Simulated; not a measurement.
Input (B3LYP-D3(BJ)/def2-TZVP):

Input:
```yaml
crystal:
  periodic: [false, false, false]
  atoms:
    - {symbol: C, position_ang: [0.56435256, 0.11084882, -0.02632888]}
    - {symbol: N, position_ang: [-0.55406200, -0.08305296, 0.01002213]}
basis:
  gaussian:
    orbitals: def2-TZVP
hamiltonian:
  xc: b3lyp
  dispersion: d3bj
magnetization: {spin_polarized: true, initial_magnetization: 1}
relax: {f_tol: 0.002, max_steps: 150}
```

Output:

```
Functional definition: B3LYP
integrals: 0.01 GiB planned
335 factors; their error is unknown
mean field: 0.12 GiB planned
mean field evaluation 1: about -2519.4812 eV, gradient 3.4e1 eV
mean field evaluation 2: about -2493.7486 eV, gradient 7.9e1 eV
mean field evaluation 4: about -2523.7529 eV, gradient 2.2e0 eV
mean field evaluation 8: about -2523.7781 eV, gradient 1.0e-1 eV
mean field evaluation 16: about -2523.7876 eV, gradient 1.9e-5 eV
mean field -2523.78761740 eV, -92.7474842548 hartree, gradient 1.9e-5 eV, S^2 0.757918; 1 other end points of the search recorded, 0 dependent functions left out
the calculation of the forces begins
reference -2523.78777478 eV, -92.7474900385 hartree; 7, 6 occupied and 55, 56 virtual orbitals, 335 factors
relax step   1: F+E_penalty+E_count = -2523.81383808 eV  Δ(F+E_penalty+E_count) = +0.000e0 eV  max|allowed force component| = 3.156e0 eV/Å  Δτ_max = 0.0000 Å  (44 SCF iters, accepted)
these checks for a lower state are left out or cut short: starts, cluster_reference, orbital_swaps, neighbouring_geometries, increment
integrals: 0.01 GiB planned
335 factors; their error is unknown
mean field: 0.12 GiB planned
mean field -2523.82890777 eV, -92.7490016479 hartree, gradient 2.0e-5 eV, S^2 0.758225; 0 other end points of the search recorded, 0 dependent functions left out
the calculation of the forces begins
reference -2523.82906517 eV, -92.7490074322 hartree; 7, 6 occupied and 55, 56 virtual orbitals, 335 factors
relax step   2: F+E_penalty+E_count = -2523.85512558 eV  Δ(F+E_penalty+E_count) = -4.129e-2 eV  max|allowed force component| = 4.314e-3 eV/Å  Δτ_max = 0.0133 Å  (38 SCF iters, accepted)
these checks for a lower state are left out or cut short: starts, cluster_reference, orbital_swaps, neighbouring_geometries, increment
integrals: 0.01 GiB planned
335 factors; their error is unknown
mean field: 0.12 GiB planned
mean field evaluation 32: about -2523.8289 eV, gradient 2.7e-3 eV
mean field -2523.82890786 eV, -92.7490016513 hartree, gradient 2.2e-5 eV, S^2 0.758226; 0 other end points of the search recorded, 0 dependent functions left out
the calculation of the forces begins
reference -2523.82906526 eV, -92.7490074356 hartree; 7, 6 occupied and 55, 56 virtual orbitals, 335 factors
relax step   3: F+E_penalty+E_count = -2523.85512566 eV  Δ(F+E_penalty+E_count) = -8.657e-8 eV  max|allowed force component| = 2.459e-4 eV/Å  Δτ_max = 0.0000 Å  (24 SCF iters, accepted)
integrals: 0.01 GiB planned
335 factors; their error is unknown
mean field: 0.12 GiB planned
mean field -2523.82890786 eV, -92.7490016513 hartree, gradient 2.2e-5 eV, S^2 0.758226; 2 other end points of the search recorded, 0 dependent functions left out
the calculation of the forces begins
reference -2523.82906526 eV, -92.7490074356 hartree; 7, 6 occupied and 55, 56 virtual orbitals, 335 factors
Total energy: -2523.85528306 eV, -92.7499709220 hartree
Atom 0 at     0.577422     0.113115    -0.026754 Å, force     0.000246     0.000043    -0.000008 eV/Å
Atom 1 at    -0.567132    -0.085319     0.010447 Å, force    -0.000246    -0.000043     0.000008 eV/Å
Dipole moment:     0.280605     0.048649    -0.009120 e Å
```
